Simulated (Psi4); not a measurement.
**C3H6O3 (1,3,5-trioxane) at CAM-B3LYP/def2-SVP**

What is the vertical ionisation energy of C3H6O3 (1,3,5-trioxane) at CAM-B3LYP/def2-SVP? 

The calculation is run with Psi4 1.11.

1 further run of the same task is left out (set aside as unsound or not needed).

**1. Starting point**

The species is C3H6O3 (12 atoms), meant as a singlet with charge 0. SMILES: `C1OCOCO1`. Geometry: relaxed at PBE0-D4/def2-TZVP. The six-membered ring is boat-like, not the chair, which as a rule lies lower.

Bond lengths: C1–O2 1.406 Å, O2–C3 1.406 Å, C3–O4 1.398 Å, O4–C5 1.404 Å, C1–O6 1.398 Å, C5–O6 1.404 Å, C1–H7 1.100 Å, C1–H8 1.090 Å, C3–H9 1.090 Å, C3–H10 1.100 Å, C5–H11 1.097 Å, C5–H12 1.097 Å. Some angles: C1–O2–C3 110.4°, O2–C1–O6 110.7°, O2–C3–O4 110.7°, C3–O4–C5 110.4°, O4–C5–O6 110.9°, C1–O6–C5 110.4°, O2–C1–H7 109.9°, O2–C1–H8 108.0°, O6–C1–H7 110.3°, O6–C1–H8 107.8°.

**2. Energy and gradient at CAM-B3LYP/def2-SVP**

Input file job.in:

```
memory 1600 mb

molecule {
  0 1
  C
  O 1 r2
  C 2 r3 1 a3
  O 3 r4 2 a4 1 d4
  C 4 r5 3 a5 2 d5
  O 1 r6 2 a6 3 d6
  H 1 r7 6 a7 5 d7
  H 1 r8 7 a8 6 d8
  H 3 r9 4 a9 5 d9
  H 3 r10 9 a10 4 d10
  H 5 r11 4 a11 3 d11
  H 5 r12 11 a12 4 d12

  r2 = 1.406385
  r3 = 1.406402
  a3 = 110.40068
  r4 = 1.398312
  a4 = 110.65593
  d4 = -31.98261
  r5 = 1.404436
  a5 = 110.351
  d5 = 67.17838
  r6 = 1.398348
  a6 = 110.65779
  d6 = -31.91453
  r7 = 1.099999
  a7 = 110.2593
  d7 = -54.63923
  r8 = 1.089638
  a8 = 110.26137
  d8 = 118.86225
  r9 = 1.089658
  a9 = 107.75526
  d9 = -175.00184
  r10 = 1.100006
  a10 = 110.26197
  d10 = -120.38695
  r11 = 1.096807
  a11 = 106.13792
  d11 = -153.21835
  r12 = 1.096904
  a12 = 110.54291
  d12 = 121.21738
  units angstrom
  symmetry c1
}

set puream true
set e_convergence 1e-09
set d_convergence 1e-08
set scf_type pk
set dft_radial_points 99
set dft_spherical_points 590

e, wfn = gradient('cam-b3lyp/def2-SVP', return_wfn=True)
oeprop(wfn, 'MULLIKEN_CHARGES', 'DIPOLE', 'MAYER_INDICES', title='CAM-B3LYP')
```

The run is started by

```bash
psi4 -n 1 job.in job.out
```

job.out:

```text
[...]
  Running in c1 symmetry.
[...]
  Nuclear repulsion =  272.881775150824524
[...]
  Multiplicity = 1
[...]
  Nalpha       = 24
  Nbeta        = 24
[...]
    Number of basis functions: 114
[...]
   @RKS iter   1:  -343.02667529581083   -1.96648e-01   5.11211e-03 DIIS/ADIIS
[...]
   @RKS iter  11:  -343.16817965317671   -1.30740e-12   5.13168e-09 DIIS
[...]
  @RKS Final Energy:  -343.16817965317671
   => Energetics <=
    Nuclear Repulsion Energy =            272.8817751508245237
    One-Electron Energy =               -1009.6441530699473788
    Two-Electron Energy =                 425.9470546346166770
    DFT Exchange-Correlation Energy =     -32.3528563686705084
    Empirical Dispersion Energy =           0.0000000000000000
    VV10 Nonlocal Energy =                  0.0000000000000000
    Total Energy =                       -343.1681796531767077
[...]
  -Total Gradient:
     Atom            X                  Y                   Z
    ------   -----------------  -----------------  -----------------
       1       -0.004262806856     0.001828533047    -0.004183951239
       2       -0.000018111455     0.003689283523     0.002543128132
       3        0.004299010809    -0.003338928960     0.003106432918
       4       -0.003878361164    -0.002316029780     0.001209268404
       5       -0.000051342375    -0.003103003870    -0.002157532045
       6        0.003864297812     0.000304596663    -0.002598855176
       7        0.004712942800    -0.000684483647     0.002322621131
       8       -0.001973004932    -0.004888486736     0.002231094990
       9        0.001957167550     0.000391086573    -0.005348140089
      10       -0.004704589894     0.001938041472    -0.001440636524
      11        0.003151383124     0.001816438018     0.004015896222
      12       -0.003096995346     0.004362529279     0.000300475256
[...]
 Multipole Moments:
 ------------------------------------------------------------------------------------
     Multipole            Electronic (a.u.)      Nuclear  (a.u.)        Total (a.u.)
 ------------------------------------------------------------------------------------
 L = 1.  Multiply by 2.5417464519 to convert [e a0] to [Debye]
 Dipole X            :         -0.0005557            0.0007115            0.0001558
 Dipole Y            :          0.5000022           -0.7559653           -0.2559631
 Dipole Z            :          0.3479777           -0.5259638           -0.1779861
 Magnitude           :                                                    0.3117630
[...]
```

Run time: 99 s. Hardware: 1 thread of Intel Xeon at 2.70GHz, shared host; peak memory 0.85 GiB.

**3. The doublet cation: a single-point energy at UCAM-B3LYP/def2-SVP**

Input file c3h6o3.inp:

```
memory 1600 MB

molecule {
  1 2
  C     -0.908600    -0.603100     0.776800
  O      0.282700    -0.252400     1.436900
  C      1.174400     0.367100     0.543000
  O      1.015900    -0.147200    -0.747600
  C     -0.237900     0.214400    -1.266900
  O     -1.194600     0.309800    -0.243100
  H     -0.823100    -1.619600     0.365200
  H     -1.720800    -0.556600     1.501700
  H      2.189000     0.139800     0.869000
  H      1.009000     1.454600     0.542700
  H     -0.501500    -0.561900    -1.995500
  H     -0.207400     1.199600    -1.748200
  symmetry c1
}

set reference uks
set puream true
set e_convergence 1e-09
set d_convergence 1e-08
set scf_type pk
set dft_radial_points 99
set dft_spherical_points 590
set maxiter 200

E, wfn = energy('cam-b3lyp/def2-SVP', return_wfn=True)
oeprop(wfn, 'MAYER_INDICES', 'MULLIKEN_CHARGES', 'DIPOLE')
```

The run is started by

```bash
psi4 -n 1 c3h6o3.inp c3h6o3.out
```

c3h6o3.out (excerpt; [...] marks lines left out):

```text
[...]
  Running in c1 symmetry.
[...]
  Nuclear repulsion =  272.881803250496944
[...]
  Multiplicity = 2
[...]
  Nalpha       = 24
  Nbeta        = 23
[...]
    Number of basis functions: 114
[...]
   @UKS iter   1:  -342.72781355430590    1.02216e-01   3.64194e-03 DIIS/ADIIS
[...]
   @UKS iter  19:  -342.80056525323096   -9.72022e-12   6.97860e-09 DIIS
[...]
   @S^2 Observed:                7.549167748E-01
[...]
  @UKS Final Energy:  -342.80056525323096
   => Energetics <=
    Nuclear Repulsion Energy =            272.8818032504969437
    One-Electron Energy =                -997.5117844863686969
    Two-Electron Energy =                 413.9202662254812708
    DFT Exchange-Correlation Energy =     -32.0908502428404105
    Empirical Dispersion Energy =           0.0000000000000000
    VV10 Nonlocal Energy =                  0.0000000000000000
    Total Energy =                       -342.8005652532309568
[...]
 Multipole Moments:
 ------------------------------------------------------------------------------------
     Multipole            Electronic (a.u.)      Nuclear  (a.u.)        Total (a.u.)
 ------------------------------------------------------------------------------------
 L = 1.  Multiply by 2.5417464519 to convert [e a0] to [Debye]
 Dipole X            :          0.1901756           -0.1725782            0.0175974
 Dipole Y            :         -0.1712066            0.1546465           -0.0165601
 Dipole Z            :          0.9877167           -0.8913038            0.0964129
 Magnitude           :                                                    0.0993950
[...]
  Mulliken Charges: (a.u.)
   Center  Symbol    Alpha    Beta     Spin     Total
       1     C     2.83846  2.86659 -0.02812  0.29495
       2     O     4.30117  3.86902  0.43215 -0.17019
       3     C     2.83851  2.86663 -0.02811  0.29486
       4     O     4.22050  4.08223  0.13827 -0.30272
       5     C     2.82965  2.83330 -0.00365  0.33705
       6     O     4.22063  4.08208  0.13855 -0.30271
       7     H     0.47721  0.36202  0.11520  0.16077
       8     H     0.44249  0.40847  0.03402  0.14904
       9     H     0.44247  0.40854  0.03393  0.14899
      10     H     0.47719  0.36210  0.11509  0.16070
      11     H     0.45586  0.42951  0.02635  0.11462
[...]
```

Wall time 2.4 min (1 thread of Intel Xeon at 2.70GHz, shared host); peak memory 0.86 GiB.

**4. Summary of results**

At CAM-B3LYP/def2-SVP:

| quantity | value |
| --- | --- |
| singlet C3H6O3: total energy | -343.16818 Eh |
| singlet C3H6O3: dipole moment | 0.79 D |
| singlet C3H6O3: HOMO energy | -8.89 eV |
| singlet C3H6O3: LUMO energy | 2.92 eV |
| singlet C3H6O3: HOMO–LUMO gap | 11.81 eV |
| singlet C3H6O3: largest force on an atom | 0.322 eV/Å |
| doublet cation: total energy | -342.80057 Eh |
| doublet cation: HOMO energy (highest over α and β) | -15.47 eV |
| doublet cation: LUMO energy (lowest over α and β) | -11.12 eV |
| doublet cation: ⟨S²⟩ | 0.755 |
| vertical ionisation energy (to the doublet cation) | 10.003 eV |

**Reading.** Removing an electron at fixed nuclei costs 10.00 eV (965 kJ/mol). The largest force (singlet C3H6O3) is 0.32 eV/Å: the shape isn't a stationary point for this species at this level. The negative HOMO energy of the first species, 8.89 eV, lies 1.12 eV below that difference. Mulliken charges (doublet cation) run from -0.30 on O4 to +0.34 on C5; they depend strongly on the basis.
